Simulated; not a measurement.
Zinc-blende AlSb, treated with G0W0@PBE (plane waves, hard PAW, contour deformation).

The cell has the measured lattice parameters. Conventional cell: a = 6.1355 Å, b = 6.1355 Å, c = 6.1355 Å, α = 90.00°, β = 90.00°, γ = 90.00°.

The quasiparticle gap at Γ at a fixed k mesh 2×2×2:

```tsv
response cutoff	value (eV)
250 eV, 952 empty bands	2.350
300 eV, 1252 empty bands	2.351
400 eV, 1927 empty bands	2.355
500 eV, 2693 empty bands	2.357
```

Q: Taking the value to converge with the response cutoff E as E^(−3/2), extrapolate from the last two rows.

A: With y = y∞ + c/w and weights w = 8000 and 11180 for the last two rows, y∞ = (w2 y2 − w1 y1)/(w2 − w1) = (11180 × 2.357 − 8000 × 2.355)/3180 = 2.362 eV, which lies 0.005 beyond the last row. Successive pairs of rows give 2.354, 2.362, 2.362. The limit also hangs on the law assumed, so its last digits aren't firm.

The other settings are not extrapolated, so this is the limit in one setting alone. The 2×2×2 mesh is coarse, and the gaps are not converged with it.

The smallest gap on this mesh is 1.57 eV and indirect, from the valence band top at Γ to the conduction band at X.

Spin–orbit coupling is not included; it would split the valence band top at Γ and narrow the gap by much more than the response cutoff changes it here.

The program is a code for electronic structure.
